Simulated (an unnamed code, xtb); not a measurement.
## C2FOS: 3 structures ranked

3 gas-phase structures of C2FOS, found in a search over its isomers (lower ones may exist). Each was relaxed with GFN2-xTB:

A. `O=C=C(F)[S]`, a doublet
B. `O=C(F)[C]=S`, a doublet
C. `O=C=[C]SF`, a doublet

Estimate their order in r2SCAN-D4/def2-SVP energy at these geometries, lowest first.

Calculated order at r2SCAN-D4/def2-SVP: B (0.000), A (0.102), C (0.846) eV.

Energies above the lowest of each column, in eV; the last columns are at PBE0-D3(BJ)/def2-SVP geometries:

| structure | GFN2-xTB | HF/STO-3G | r2SCAN-D4/def2-SVP | PBE0-D3(BJ)/def2-SVP | CCSD(T)/def2-SVP |
| --- | --- | --- | --- | --- | --- |
| B | 0.322 | 0.000 | 0.000 | 0.024 | 0.000 |
| A | 0.000 | 0.114 | 0.102 | 0.000 | 0.116 |
| C | 0.165 | 1.507 | 0.846 | 0.871 | 1.102 |

CCSD(T)/def2-SVP puts B lowest; GFN2-xTB picks A, PBE0-D3(BJ)/def2-SVP picks A. Flexible structures stand in one conformer each, not always the lowest. Open shells are spin-unrestricted, some with notable spin contamination.

Programs: unnamed code, xtb 6.7.1.

Wall-clock times with 5 atoms in the input: unnamed code (18 runs), 0.6 to 57 s each. They ran on one thread of Arm Neoverse V2. The hosts were shared with other jobs. The unnamed code was a development build.
